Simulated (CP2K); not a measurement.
**AlCl (aluminium monochloride): MNDO**

Aim: the vertical ionisation energy of AlCl (aluminium monochloride) at MNDO, from 2 runs. 

The results are computed with CP2K 2026.2.

1 further run of the same task is left out (set aside as unsound or not needed).

### Step 1. The molecule

The species is AlCl (2 atoms), meant as a singlet with charge 0. SMILES: `[Al][Cl]`. The bond length is the measured one.

Bond lengths: Al1–Cl2 2.130 Å.

### Step 2. Energy and gradient at MNDO

The input, qs.inp:

```
&GLOBAL
    PROJECT_NAME qs
    RUN_TYPE ENERGY_FORCE
    PRINT_LEVEL MEDIUM
&END GLOBAL

&FORCE_EVAL
    METHOD QUICKSTEP
    &DFT
        CHARGE 0
        MULTIPLICITY 1
        # Quickstep
        &QS
            METHOD MNDO
            EPS_DEFAULT 1.0E-10
            &SE
                &COULOMB
                    CUTOFF [angstrom] 50
                    RC_RANGE [angstrom] 0
                &END COULOMB
                &EXCHANGE
                    CUTOFF [angstrom] 50
                    RC_RANGE [angstrom] 0
                &END EXCHANGE
            &END SE
        &END QS
        &POISSON
            PERIODIC NONE
            POISSON_SOLVER ANALYTIC
        &END POISSON
        # SCF settings
        &SCF
            SCF_GUESS ATOMIC
            EPS_SCF 1.0E-06
            MAX_SCF 80
            ADDED_MOS 2
            &DIAGONALIZATION
                ALGORITHM STANDARD
            &END DIAGONALIZATION
            &MIXING
                METHOD DIRECT_P_MIXING
                ALPHA 0.4
            &END MIXING
        &END SCF
        # extra output
        &PRINT
            &MOMENTS
                PERIODIC F
                REFERENCE COM
                MAX_MOMENT 1
            &END MOMENTS
            &MO ON
                ENERGIES T
                OCCUPATION_NUMBERS T
                NDIGITS 6
                &EACH
                    QS_SCF 0
                &END EACH
                ADD_LAST NUMERIC
            &END MO
            &HIRSHFELD OFF
            &END HIRSHFELD
        &END PRINT
    &END DFT
    &SUBSYS
        # vacuum box
        &CELL
            ABC [angstrom] 10 10 12.1
            PERIODIC NONE
        &END CELL
        &COORD
            Al     5.000000     5.000000     4.984944
            Cl     5.000000     5.000000     7.115056
        &END COORD
    &END SUBSYS
    &PRINT
        &FORCES ON
        &END FORCES
    &END PRINT
&END FORCE_EVAL
```

Started as:

```bash
OMP_NUM_THREADS=1 cp2k.psmp -i qs.inp > qs.out 2>&1
```

Log, cut to the lines that bear on the results:

```text
CP2K| version string:                                       CP2K version 2026.2
[...]
 GLOBAL| Method name                                                        CP2K
[...]
 GLOBAL| Run type                                                   ENERGY_FORCE
[...]
                             - Atoms:                                          2
[...]
                             - Spherical basis functions:                      8
[...]
 Number of electrons:                                                         10
[...]
     1 P_Mix/Diag. 0.40E+00    0.0     1.24407777       -13.8774412027 -1.39E+01
[...]
    14 DIIS/Diag.  0.24E-07    0.0     0.00000013       -14.8280804777 -2.84E-12
  *** SCF run converged in    14 steps ***
  Core-core repulsion energy [eV]:                            122.18455284414495
  Core Hamiltonian energy [eV]:                              -688.85875398626308
  Two-electron integral energy [eV]:                          326.36322281388476
  Electronic energy [eV]:                                    -525.67714257932073
  Total energy [eV]:                                         -403.49258973517578
  Atomic reference energy [eV]:                               402.30587665518152
  Heat of formation [kcal/mol]:                               -27.36625591217106
[...]
 SE_DIPOLE| Moment [Debye]         -0.00000000       0.00000000       2.85910788
 SE_DIPOLE| Derivative [a.u.]       0.00000000       0.00000000       0.00000000
 ENERGY| Total FORCE_EVAL ( QS ) energy [hartree]            -14.828080477721029
 FORCES| Atomic forces [hartree/bohr]
 FORCES|   Atom     x               y               z               |f|
 FORCES|      1 -2.97373776E-17  4.77725209E-17  1.42684134E-02   1.42684134E-02
 FORCES|      2  2.97373776E-17 -4.77725209E-17 -1.42684134E-02   1.42684134E-02
 FORCES| Sum     0.00000000E+00  0.00000000E+00  0.00000000E+00
 FORCES| Total atomic force                                       0.00000000E+00
[...]
```

Wall time 0.26 s (1 thread of Arm Neoverse V1, shared host).

### Step 3. The doublet cation

The input, qs.inp:

```
&GLOBAL
  PROJECT qs
  RUN_TYPE ENERGY_FORCE
  PRINT_LEVEL MEDIUM
&END GLOBAL

&FORCE_EVAL
  METHOD Quickstep
  &DFT
    CHARGE 1
    MULTIPLICITY 2
    UKS T
    &QS
      METHOD MNDO
      EPS_DEFAULT 1.0E-10
      &SE
        &COULOMB
          CUTOFF [angstrom] 50
          RC_RANGE [angstrom] 0
        &END COULOMB
        &EXCHANGE
          CUTOFF [angstrom] 50
          RC_RANGE [angstrom] 0
        &END EXCHANGE
      &END SE
    &END QS
    &POISSON
      PERIODIC NONE
      POISSON_SOLVER ANALYTIC
    &END POISSON
    &SCF
      SCF_GUESS ATOMIC
      EPS_SCF 1.0E-06
      MAX_SCF 30
      &OT ON
        MINIMIZER DIIS
        PRECONDITIONER FULL_ALL
      &END OT
      &OUTER_SCF
        EPS_SCF 1.0E-06
        MAX_SCF 10
      &END OUTER_SCF
    &END SCF
    ! extra output
    &PRINT
      &MOMENTS
        PERIODIC F
        REFERENCE COM
        MAX_MOMENT 1
      &END MOMENTS
      &MO_CUBES
        NLUMO 5
        NHOMO -1
        WRITE_CUBE F
      &END MO_CUBES
      &HIRSHFELD OFF
      &END HIRSHFELD
    &END PRINT
  &END DFT
  &SUBSYS
    &CELL
      ABC [angstrom] 10 10 12.1
      PERIODIC NONE
    &END CELL
    &COORD
      Al     5.000000     5.000000     4.984944
      Cl     5.000000     5.000000     7.115056
    &END COORD
  &END SUBSYS
  &PRINT
    &FORCES ON
    &END FORCES
  &END PRINT
&END FORCE_EVAL
```

Started as:

```bash
OMP_NUM_THREADS=1 cp2k.psmp qs.inp > qs.out
```

Log, cut to the lines that bear on the results:

```text
CP2K| version string:                                       CP2K version 2026.2
[...]
 GLOBAL| Method name                                                        CP2K
[...]
 GLOBAL| Run type                                                   ENERGY_FORCE
[...]
                             - Atoms:                                          2
[...]
                             - Spherical basis functions:                      8
[...]
 Number of electrons:                                                          5
[...]
     1 OT DIIS     0.15E+00    0.0     0.15021683       -13.9325027891 -1.39E+01
[...]
    27 OT DIIS     0.15E+00    0.0     0.00000088       -14.5018472191 -2.67E-11
  *** SCF run converged in    27 steps ***
  Core-core repulsion energy [eV]:                            122.18455284414495
  Core Hamiltonian energy [eV]:                              -654.77926045922470
  Two-electron integral energy [eV]:                          275.95875261367837
  Electronic energy [eV]:                                    -516.79988415238552
  Total energy [eV]:                                         -394.61533130824057
  Atomic reference energy [eV]:                               402.30587665518152
  Heat of formation [kcal/mol]:                               177.34820287778504
[...]
 SE_DIPOLE| Moment [Debye]         -0.00001129      -0.00000718       8.92983938
 SE_DIPOLE| Derivative [a.u.]       0.00000000       0.00000000       0.00000000
 *** WARNING in qs_scf_post_se.F:140 :: Printing of MO cube files not ***
 *** implemented for Semi-Empirical method.                           ***
 ENERGY| Total FORCE_EVAL ( QS ) energy [hartree]            -14.501847219141114
 FORCES| Atomic forces [hartree/bohr]
 FORCES|   Atom     x               y               z               |f|
 FORCES|      1  1.06418531E-07 -2.51182593E-07  3.79307668E-02   3.79307668E-02
 FORCES|      2 -1.06418531E-07  2.51182593E-07 -3.79307668E-02   3.79307668E-02
 FORCES| Sum     0.00000000E+00  0.00000000E+00  0.00000000E+00
 FORCES| Total atomic force                                       0.00000000E+00
[...]
```

Run time: 0.67 s. Hardware: 1 thread of Arm Neoverse V1, shared host.

### Step 4. What came out

Level: MNDO.

| quantity | value |
| --- | --- |
| singlet AlCl: total energy | -14.82808 Eh |
| singlet AlCl: dipole moment | 2.86 D |
| singlet AlCl: HOMO energy | -8.93 eV |
| singlet AlCl: LUMO energy | 0.19 eV |
| singlet AlCl: HOMO–LUMO gap | 9.12 eV |
| singlet AlCl: heat of formation at this unrelaxed shape | -27.4 kcal/mol |
| singlet AlCl: largest force on an atom | 0.734 eV/Å |
| doublet cation: total energy | -14.50185 Eh |
| doublet cation: heat of formation at this unrelaxed shape | 177.3 kcal/mol |
| doublet cation: largest force on an atom | 1.950 eV/Å |
| vertical ionisation energy (to the doublet cation) | 8.877 eV |

In words: Removing an electron at fixed nuclei costs 8.88 eV (857 kJ/mol). The largest force (singlet AlCl) is 0.73 eV/Å: the shape isn't a stationary point for this species at this level.
